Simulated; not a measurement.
# Cost against result

Saddle point of C2H4ClF, singlet (C₂H₄ClF (CC(F)Cl) → C₂H₃F (C=CF) + HCl; bonds formed: Cl1–H8; bonds broken: Cl1–C2, C5–H8), PBE0-D4/def2-TZVP structure:

Cl1  (-1.605, -0.860, 1.356)
C2  (-0.328, 0.163, -0.682)
F3  (-0.458, -0.760, -1.571)
H4  (-1.134, 0.888, -0.677)
C5  (0.797, 0.201, 0.139)
H6  (1.616, -0.459, -0.122)
H7  (1.040, 1.171, 0.558)
H8  (0.072, -0.345, 0.999)
(Å)

Barriers are electronic and count from the start structure reached by relaxing down the imaginary mode.

Program: an electronic-structure code. Basis: as named in each row. Cores are frozen in the correlated methods. B3LYP uses VWN-RPA correlation. Extrapolation: Hartree–Fock as exp(−7.88 √X), correlation as X^−2.97.

Times are rough, for one single point on 2 threads of a shared host (Arm Neoverse V1).

The estimate by CCSD(T) at an estimated basis limit (MP2 extrapolated from triple and quadruple zeta, plus CCSD(T) − MP2 in triple zeta) is 2.636 eV.

| method | basis | time (s) | barrier (eV) | method less estimate |
| --- | --- | --- | --- | --- |
| HF | STO-3G | under 1 | 4.452 | 1.816 |
| PBE-D4 | STO-3G | under 1 | 2.606 | -0.030 |
| SPW92 | def2-SVP | under 1 | 2.179 | -0.456 |
| B3LYP-D4 | 6-31G | under 1 | 2.201 | -0.435 |
| PBE-D4 | def2-SVP | under 1 | 2.175 | -0.461 |
| PBE0-D4 | def2-SVP | 1 | 2.477 | -0.159 |
| SPW92 | def2-TZVPP | 1 | 2.170 | -0.465 |
| PBE-D4 | def2-TZVPP | 2 | 2.181 | -0.455 |
| BLYP-D4 | def2-TZVPP | 2 | 2.112 | -0.524 |
| BHLYP-D4 | def2-TZVPP | 3 | 2.631 | -0.005 |
| PBE0-D4 | def2-TZVPP | 3 | 2.463 | -0.173 |
| CCSD(T) | def2-SVP | 3 | 2.865 | 0.229 |
| B3LYP-D4 | def2-TZVPP | 3 | 2.351 | -0.284 |
| CAM-B3LYP-D4 | def2-TZVPP | 4 | 2.535 | -0.101 |
| r2SCAN-D4 | def2-TZVPP | 4 | 2.301 | -0.335 |
| wB97M-V | def2-SVP | 4 | 2.615 | -0.020 |
| r2SCAN0-D4 | def2-TZVPP | 5 | 2.511 | -0.125 |
| RPA on PBE | def2-TZVPP | 6 | 2.619 | -0.016 |
| B2PLYP | def2-TZVPP | 6 | 2.494 | -0.142 |
| PBE-QIDH | def2-TZVPP | 6 | 2.682 | 0.047 |
| wB97X-V | def2-TZVPP | 9 | 2.664 | 0.028 |
| B97M-V | def2-TZVPP | 10 | 2.383 | -0.253 |
| wB97M-V | def2-TZVPP | 11 | 2.563 | -0.073 |
| MP2 | def2-QZVPP | 23 | 2.700 | 0.064 |
| CCSD(T) | def2-TZVPP | 91 | 2.690 | 0.054 |

All methods are single points on the PBE0-D4 structures.

No T1 diagnostic of these runs exceeds 0.023.
